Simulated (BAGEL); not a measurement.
# HF/def2-SVP (density fitting with cc-pvqz-jkfit) run of CH8Si2 (SMILES [SiH3]C[SiH3])

What is the vertical singlet–triplet gap of CH8Si2 at HF/def2-SVP (density fitting with cc-pvqz-jkfit)? 

Program for the calculation: BAGEL 1.2.2.

1 further run of the same task is left out (set aside as unsound or not needed).

## 1. The molecule

CH8Si2: 11 atoms, total charge 0, spin state singlet. SMILES: `[SiH3]C[SiH3]`. The coordinates come from a PBE0-D4/def2-TZVP relaxation.

Bond lengths: Si1–C2 1.872 Å, C2–Si3 1.872 Å, Si1–H4 1.488 Å, Si1–H5 1.487 Å, Si1–H6 1.487 Å, C2–H7 1.095 Å, C2–H8 1.095 Å, Si3–H9 1.487 Å, Si3–H10 1.487 Å, Si3–H11 1.488 Å. Some angles: Si1–C2–Si3 114.4°, Si1–C2–H7 108.8°, Si1–C2–H8 108.8°, Si3–C2–H7 108.8°, Si3–C2–H8 108.8°, C2–Si1–H4 111.1°, C2–Si1–H5 110.2°, C2–Si1–H6 110.2°, C2–Si3–H9 110.2°, C2–Si3–H10 110.2°.

## 2. A single-point energy at HF/def2-SVP (density fitting with cc-pvqz-jkfit)

Contents of hf.json:

```json
{ "bagel" : [

{
  "title" : "molecule",
  "basis" : "svp",
  "df_basis" : "cc-pvqz-jkfit",
  "angstrom" : true,
  "geometry" : [
    { "atom" : "Si", "xyz" : [      -1.158980,       1.034720,      -0.344660 ] },
    { "atom" : "C", "xyz" : [      -0.286340,      -0.621440,      -0.365590 ] },
    { "atom" : "Si", "xyz" : [       1.335180,      -0.652340,       0.569590 ] },
    { "atom" : "H", "xyz" : [      -2.435800,       0.976800,      -1.106490 ] },
    { "atom" : "H", "xyz" : [      -0.293510,       2.078920,      -0.955560 ] },
    { "atom" : "H", "xyz" : [      -1.463790,       1.436810,       1.054620 ] },
    { "atom" : "H", "xyz" : [      -0.954100,      -1.377620,       0.060730 ] },
    { "atom" : "H", "xyz" : [      -0.099440,      -0.908830,      -1.405770 ] },
    { "atom" : "H", "xyz" : [       1.110650,      -0.304370,       1.998260 ] },
    { "atom" : "H", "xyz" : [       2.282060,       0.336720,      -0.011600 ] },
    { "atom" : "H", "xyz" : [       1.964060,      -1.999380,       0.506460 ] }
  ]
},

{
  "title" : "hf"
},

{
  "title" : "print",
  "file" : "orbitals.molden",
  "orbitals" : true
}

]}
```

On the command line:

```sh
$ BAGEL_NUM_THREADS=1 BAGEL hf.json > hf.out
```

Output:

```text
* using 1 threads per process

  ===============================================================
  ===============================================================

  *** Geometry ***

  { "atom" : "Si", "xyz" : [     -2.190155,      1.955337,     -0.651313 ] },
  { "atom" : "C", "xyz" : [     -0.541104,     -1.174351,     -0.690865 ] },
  { "atom" : "Si", "xyz" : [      2.523125,     -1.232744,      1.076369 ] },
  { "atom" : "H", "xyz" : [     -4.602995,      1.845884,     -2.090963 ] },
  { "atom" : "H", "xyz" : [     -0.554654,      3.928589,     -1.805747 ] },
  { "atom" : "H", "xyz" : [     -2.766162,      2.715177,      1.992943 ] },
  { "atom" : "H", "xyz" : [     -1.802988,     -2.603325,      0.114763 ] },
  { "atom" : "H", "xyz" : [     -0.187914,     -1.717440,     -2.656520 ] },
  { "atom" : "H", "xyz" : [      2.098824,     -0.575176,      3.776164 ] },
  { "atom" : "H", "xyz" : [      4.312468,      0.636309,     -0.021921 ] },
  { "atom" : "H", "xyz" : [      3.711535,     -3.778281,      0.957071 ] },

  Number of auxiliary basis functions:      810

  Since a DF basis is specified, we compute 2- and 3-index integrals:
    o Being stored without compression. Storage requirement is 0.052 GB

  Number of basis functions:       90
  Number of electrons      :       42

    * METHOD: MOLECULE                             1.09

  *** RHF ***

  === Nuclear Repulsion ===
   151.5299506615

      * DIIS with orbital gradients will be used.

  === RHF iteration (svp) ===
      0       -620.08274625          0.01122805           0.17
      1       -620.16406500          0.00499902           0.13
      2       -620.17775724          0.00129460           0.16
      3       -620.17911051          0.00012544           0.17
      4       -620.17912594          0.00003225           0.16
      5       -620.17912720          0.00000594           0.16
      6       -620.17912725          0.00000138           0.16
      7       -620.17912726          0.00000023           0.17
      8       -620.17912726          0.00000006           0.15
      9       -620.17912726          0.00000002           0.12
     10       -620.17912726          0.00000000           0.13
    * SCF iteration converged.

    * Permanent dipole moment:
           (    0.123151,     0.267302,     0.157214) a.u.

    * METHOD: HF                                   2.05

    * METHOD: PRINT                                0.01

  ===============================================================
```

Run time: 5.1 s. Hardware: 1 thread of Intel Xeon 6975P-C (Granite Rapids), shared host; peak memory 0.18 GiB.

## 3. The triplet, same level

Contents of input.json:

```json
{ "bagel": [

{
  "title": "molecule",
  "basis": "svp",
  "df_basis": "cc-pvqz-jkfit",
  "angstrom": true,
  "geometry": [
    { "atom": "Si", "xyz": [      -1.158980,       1.034720,      -0.344660 ] },
    { "atom": "C", "xyz": [      -0.286340,      -0.621440,      -0.365590 ] },
    { "atom": "Si", "xyz": [       1.335180,      -0.652340,       0.569590 ] },
    { "atom": "H", "xyz": [      -2.435800,       0.976800,      -1.106490 ] },
    { "atom": "H", "xyz": [      -0.293510,       2.078920,      -0.955560 ] },
    { "atom": "H", "xyz": [      -1.463790,       1.436810,       1.054620 ] },
    { "atom": "H", "xyz": [      -0.954100,      -1.377620,       0.060730 ] },
    { "atom": "H", "xyz": [      -0.099440,      -0.908830,      -1.405770 ] },
    { "atom": "H", "xyz": [       1.110650,      -0.304370,       1.998260 ] },
    { "atom": "H", "xyz": [       2.282060,       0.336720,      -0.011600 ] },
    { "atom": "H", "xyz": [       1.964060,      -1.999380,       0.506460 ] }
  ]
},

{ "title": "uhf", "nopen": 2 },

{ "title": "print", "file": "orbitals.molden", "orbitals": true }

]}
```

On the command line:

```sh
$ BAGEL_NUM_THREADS=1 BAGEL input.json > input.out
```

Output:

```text
* using 1 threads per process

  ===============================================================
  ===============================================================

  *** Geometry ***

  { "atom" : "Si", "xyz" : [     -2.190155,      1.955337,     -0.651313 ] },
  { "atom" : "C", "xyz" : [     -0.541104,     -1.174351,     -0.690865 ] },
  { "atom" : "Si", "xyz" : [      2.523125,     -1.232744,      1.076369 ] },
  { "atom" : "H", "xyz" : [     -4.602995,      1.845884,     -2.090963 ] },
  { "atom" : "H", "xyz" : [     -0.554654,      3.928589,     -1.805747 ] },
  { "atom" : "H", "xyz" : [     -2.766162,      2.715177,      1.992943 ] },
  { "atom" : "H", "xyz" : [     -1.802988,     -2.603325,      0.114763 ] },
  { "atom" : "H", "xyz" : [     -0.187914,     -1.717440,     -2.656520 ] },
  { "atom" : "H", "xyz" : [      2.098824,     -0.575176,      3.776164 ] },
  { "atom" : "H", "xyz" : [      4.312468,      0.636309,     -0.021921 ] },
  { "atom" : "H", "xyz" : [      3.711535,     -3.778281,      0.957071 ] },

  Number of auxiliary basis functions:      810

  Since a DF basis is specified, we compute 2- and 3-index integrals:
    o Being stored without compression. Storage requirement is 0.052 GB

  Number of basis functions:       90
  Number of electrons      :       42

    * METHOD: MOLECULE                             0.80

  *** Open-shell HF ***

  === Nuclear Repulsion ===
   151.5299506615

      * DIIS with orbital gradients will be used.

  === UHF iteration (svp) ===
      0       -619.70091849          0.02215351           0.32
      1       -619.80585599          0.01451871           0.29
      2       -619.83627872          0.00775753           0.35
      3       -619.85090276          0.00259321           0.26
      4       -619.85843652          0.00149212           0.27
      5       -619.86282392          0.00071247           0.32
      6       -619.86382783          0.00028175           0.34
      7       -619.86415580          0.00012639           0.27
      8       -619.86427533          0.00006057           0.25
      9       -619.86429313          0.00003402           0.26
[... 25 lines of this table left out ...]
     35       -619.86432159          0.00000004           0.35
     36       -619.86432159          0.00000002           0.36
     37       -619.86432159          0.00000001           0.37
     38       -619.86432159          0.00000001           0.36
    * SCF iteration converged.

    * S^2 (UHF) is 2.0187

    * Permanent dipole moment:
           (    0.167369,     0.364871,     0.214163) a.u.

    * METHOD: UHF                                 12.10

    * METHOD: PRINT                                0.02

  ===============================================================
```

It took 15 s on 1 thread of Intel Xeon 6975P-C (Granite Rapids), shared host; peak memory 0.18 GiB.

## 4. Summary of results

At HF/def2-SVP (density fitting with cc-pvqz-jkfit):

| quantity | value |
| --- | --- |
| singlet: total energy | -620.17913 Eh |
| singlet: dipole moment | 0.85 D |
| singlet: HOMO energy | -11.89 eV |
| singlet: LUMO energy | 3.84 eV |
| singlet: HOMO–LUMO gap | 15.73 eV |
| triplet: total energy | -619.86432 Eh |
| triplet: dipole moment | 1.16 D |
| triplet: ⟨S²⟩ | 2.019 |
| vertical energy of the triplet above the singlet | 8.566 eV |

In words: At this shape the triplet lies 8.57 eV (198 kcal/mol) above the singlet.
